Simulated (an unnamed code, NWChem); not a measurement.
## How basis sets differ on C3H8S (2-propanethiol)

The species is C3H8S (12 atoms), meant as a singlet with charge 0. As SMILES, `CC(C)S`. The shape is that of a PBE0-D4/def2-TZVP optimisation. This is one conformer, not always the lowest.

Quantity: the atomisation enthalpy at 298 K, in kJ/mol. The values are calculated. The thermal term (zero-point and 298 K enthalpy, harmonic and unscaled) is that of PBE0-D4/def2-TZVP; the spin-orbit lowering of the free atoms at 298 K, 1.9 kJ/mol by their spectra, is taken off.

Measured value to compare with: CRC Handbook of Chemistry and Physics gives the atomisation enthalpy at 298 K of the gas as 4248 kJ/mol.

| level | kind | program | value (kJ/mol) | computed − measured |
| --- | --- | --- | --- | --- |
| TPSSh/LANL2DZ (core potential) | hybrid meta-GGA | NWChem | 4085 | -163 |
| TPSSh/MIDI! | hybrid meta-GGA | NWChem | 4175 | -73 |
| TPSSh/SBKJC-VDZ (core potential) | hybrid meta-GGA | NWChem | 3958 | -290 |
| TPSSh/jorge-DZP | hybrid meta-GGA | NWChem | 4181 | -67 |
| TPSSh/MINI | hybrid meta-GGA | NWChem | 3298 | -950 |
| TPSSh/DGauss-DZVP | hybrid meta-GGA | NWChem | 4234 | -14 |

Nearest: TPSSh/DGauss-DZVP (-14 kJ/mol); farthest: TPSSh/MINI (-950 kJ/mol). Without the sets that lack polarisation functions the rows with a basis span only 4175 to 4234 kJ/mol.

Wall time: PBE0-D4/def2-TZVP vibrational analysis in the unnamed code (12 atoms), 93 s on 4 threads (processor not recorded). The program was a development build of the unnamed code.
